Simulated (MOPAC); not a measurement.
**PM6-DH+ run of HNO3 (peroxynitrous acid)**

Aim: the vertical ionisation energy of HNO3 (peroxynitrous acid) at PM6-DH+, from 2 runs. 

The calculation is run with MOPAC 23.2.5.

5 further runs of the same task are left out: 5 set aside as unsound or not needed.

## 1. The system as given

The species is HNO3 (5 atoms), meant as a singlet with charge 0. SMILES: `O=NOO`. Geometry: optimised at PM6-DH+. This is one conformer, not always the lowest.

Bond lengths: O1–N2 1.171 Å, N2–O3 1.239 Å, O3–O4 1.472 Å, O4–H5 0.989 Å. Angles: O1–N2–O3 136.2°, N2–O3–O4 125.8°, O3–O4–H5 99.8°.

## 2. Vibrational wavenumbers at PM6-DH+

mol.mop

```
THERMO(298,398,100) FORCE PM6-DH+ AUX(PRECISION=9) THREADS=1
HNO3 charge 0

O     -0.260199 +1    -0.951356 +1     1.375724 +1
N     -0.760457 +1    -0.686524 +1     0.351114 +1
O     -0.506180 +1     0.066863 +1    -0.599620 +1
O      0.661472 +1     0.956527 +1    -0.705376 +1
H      0.486840 +1     1.359393 +1    -1.591762 +1
```

Command:

```console
$ mopac mol.mop
```

mol.out, cut to the lines that bear on the results:

```text
MOPAC v23.2.5
PM6-DH+ CALCULATION RESULTS
[...]
           Empirical Formula: H N O3  =     5 atoms
      MOLECULAR POINT GROUP   :   Cs
[...]
 DIPOLE           X         Y         Z       TOTAL
 POINT-CHG.     2.036    -1.283     0.009     2.406
 HYBRID        -0.317     0.728     0.002     0.795
 SUM            1.718    -0.555     0.011     1.806
          GRADIENT NORM =   0.09159
[...]
          ZERO POINT ENERGY      13.349 KCAL/MOL
[...]
 FREQUENCY           116.40         O 4 -- H 5         +88.2% ( 97.4%)      0.0%
[...]
 FREQUENCY           163.42         O 3 -- O 4         +54.7% (305.7%)      0.9%
[...]
 FREQUENCY          1120.44         N 2 -- O 3         +56.2% ( 90.9%)     98.8%
[...]
 FREQUENCY          1304.33         O 4 -- H 5         +85.8% ( 90.6%)      3.4%
[...]
 FREQUENCY          1842.97         O 1 -- N 2         +70.8% ( 98.8%)     99.9%
[...]
 FREQUENCY          2629.43         O 4 -- H 5         +99.6% ( 99.8%)     99.8%
[...]
   TEMP. (K)   PARTITION FUNCTION   H.O.F.    ENTHALPY  HEAT CAPACITY ENTROPY
                                   KCAL/MOL   CAL/MOLE    CAL/K/MOL  CAL/K/MOL
 298.00  VIB.     0.4782D+01                  1062.7952     6.6656     6.6760
         ROT.     0.2865D+05                   888.2803     2.9808    23.3754
         INT.     0.1370D+06                  1951.0755     9.6465    30.0513
         TRA.     0.4836D+27                  1480.4672     4.9680    38.3391
         TOT.                       -3.993    3431.5427    14.6145    68.3905
 298.00  VIB.     0.4782D+01                  1062.7952     6.6656     6.6760
         ROT.     0.2865D+05                   888.2803     2.9808    23.3754
[...]
           FORCE CONSTANT IN CARTESIAN COORDINATES (Millidynes/A)
    ATOM   CHEMICAL       X               Y               Z
   NUMBER   SYMBOL  FORCE CONSTANT  FORCE CONSTANT  FORCE CONSTANT
      1       O       15.046152        0.740188        0.301548
      2       N       17.171438        4.832358        1.451163
      3       O        6.911397        5.500546        1.074725
      4       O        4.418666        3.991587        0.133443
      5       H        3.450086        1.299932        0.007928
[...]
 * JOB ENDED NORMALLY *
[...]
```

Wall time 0.08 s (1 thread of Arm Neoverse N1, shared host).

## 3. The doublet cation: a single-point energy at PM6-DH+

calc.mop

```
PM6-DH+ CHARGE=1 UHF 1SCF DISP AUX(PRECISION=6) T=10M THREADS=1
PM6-DH+ energy

O -0.260199 1 -0.951356 1 1.375724 1
N -0.760457 1 -0.686524 1 0.351114 1
O -0.506180 1 0.066863 1 -0.599620 1
O 0.661472 1 0.956527 1 -0.705376 1
H 0.486840 1 1.359393 1 -1.591762 1
```

Command:

```console
$ mopac calc.mop
```

calc.out, cut to the lines that bear on the results:

```text
MOPAC v23.2.5
PM6-DH+ CALCULATION RESULTS
[...]
           Empirical Formula: H N O3  =     5 atoms
      MOLECULAR POINT GROUP   :   Cs
[...]
     SCF FIELD WAS ACHIEVED
[...]
                              SUM =        223.90336 KCAL/MOL = FINAL HEAT OF FORMATION
          TOTAL ENERGY            =      -1052.77348 EV
          ELECTRONIC ENERGY       =      -2523.61215 EV
          CORE-CORE REPULSION     =       1470.83867 EV
          COSMO AREA              =         81.17 SQUARE ANGSTROMS
          COSMO VOLUME            =         60.75 CUBIC ANGSTROMS
          IONIZATION POTENTIAL    =         17.732524 EV
          ALPHA SOMO LUMO (EV)    =        -17.908 -7.668
          BETA  SOMO LUMO (EV)    =        -17.733 -9.344
          NO. OF ALPHA ELECTRONS  =         12
          NO. OF BETA  ELECTRONS  =         11
          MOLECULAR WEIGHT        =         63.0128         POINT GROUP:  Cs
[...]
                             CARTESIAN COORDINATES
   1    O       -0.260199000    -0.951356000     1.375724000
   2    N       -0.760457000    -0.686524000     0.351114000
   3    O       -0.506180000     0.066863000    -0.599620000
   4    O        0.661472000     0.956527000    -0.705376000
   5    H        0.486840000     1.359393000    -1.591762000
           Empirical Formula: H N O3  =     5 atoms
      MOLECULAR POINT GROUP   :   Cs
[...]
              NET ATOMIC CHARGES AND DIPOLE CONTRIBUTIONS
  ATOM NO.   TYPE          CHARGE      No. of ELECS.   s-Pop       p-Pop
    1          O           0.076331        5.9237     1.91277     4.01090
    2          N           0.495364        4.5046     1.56501     2.93963
    3          O          -0.075696        6.0757     1.92671     4.14898
    4          O           0.192520        5.8075     1.92101     3.88647
    5          H           0.311481        0.6885     0.68852
 DIPOLE           X         Y         Z       TOTAL
 POINT-CHG.     0.522     1.452    -1.815     2.382
 HYBRID         0.443     0.305     0.012     0.538
 SUM            0.965     1.757    -1.803     2.696
[...]
                    (S**2)  =    1.251469
[...]
 * JOB ENDED NORMALLY *
[...]
```

Wall time 0.04 s (1 thread of Arm Neoverse N1, shared host).

## 4. What came out

Level: PM6-DH+.

```
                                          quantity           value
                 run 2, PM6-DH+: heat of formation   -4.0 kcal/mol
        run 2, PM6-DH+: lowest harmonic wavenumber        116 cm⁻¹
       run 2, PM6-DH+: highest harmonic wavenumber       2629 cm⁻¹
                 run 2, PM6-DH+: zero-point energy     55.9 kJ/mol
                      doublet cation: total energy    -38.68871 Eh
        doublet cation: HOMO energy (over α and β)       -17.73 eV
        doublet cation: LUMO energy (over α and β)        -9.34 eV
                 doublet cation: dispersion energy    -0.47 kJ/mol
                 doublet cation: heat of formation  223.9 kcal/mol
                              doublet cation: ⟨S²⟩           1.251
vertical ionisation energy (to the doublet cation)        9.883 eV
```

What this shows: Removing an electron at fixed nuclei costs 9.88 eV (954 kJ/mol). All 9 modes (run 2, PM6-DH+) are real, so the shape is a minimum at this level. ⟨S²⟩ (doublet cation) is 1.25 where a pure doublet has 0.75: the reference is spin-contaminated.
